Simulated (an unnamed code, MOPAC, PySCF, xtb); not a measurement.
Noncovalent pair: C2H2 (SMILES C#C) (first 4 atoms) with C2H2 (SMILES C#C); geometry from B3LYP-D3(BJ)/def2-TZVP, rigid monomers moved along the line of their centres of mass till C2···H7 is 2.47 Å.
(charge 0, multiplicity 1):
```xyz
8

C      0.73750    -0.13074    -0.66725
C     -0.43466     0.09780    -0.75003
H      1.77856    -0.33369    -0.59543
H     -1.47549     0.30065    -0.82533
C     -0.09028     0.00908     2.74061
C     -0.17526     0.01762     3.93506
H     -0.01491     0.00135     1.67809
H     -0.25060     0.02490     4.99493
```

Interaction energies are E(AB) − E(A) − E(B) at the monomers' geometry in the complex; basis-set methods are counterpoise corrected. Rows marked so take none.

Frozen-core correlation. CBS(a, b) extrapolates the correlation energy as X⁻³ and adds the Hartree–Fock energy of set b. Rows in 3-21G, 6-31G* carry no dispersion term and start afresh at each structure (6-31G* with six Cartesian d functions). MP2/6-31G* freezes PySCF's default core. The state reached by PM3, PM6 isn't checked.

The values were computed with the unnamed code (Gaussian orbitals); MOPAC for PM3, PM6 (differences of heats of formation); PySCF for 3-21G rows, 6-31G* rows, the dispersion terms; xtb for the GFN methods.

| level | interaction energy (kcal/mol) |
|---|---|
| PM3 | -1.02 |
| PM6 | -0.10 |
| GFN1-xTB | -0.29 |
| r2SCAN-D4/def2-TZVPPD | -1.03 |
| B3LYP/3-21G (no counterpoise) | -1.68 |
| PBE0/def2-TZVPPD | -0.71 |
| MP2/6-31G* (no counterpoise) | ___ |
| MP2/aug-cc-pVDZ | -0.67 |
| MP2/CBS(aug-cc-pVDZ, aug-cc-pVTZ) + ΔCCSD(T)/aug-cc-pVDZ | -1.03 |

**Question.** Some entries are withheld; supply them.

**Answer.** 
- MP2/6-31G* (no counterpoise), interaction energy (kcal/mol): -1.60

The unnamed code is a quantum-chemistry and plane-wave program.
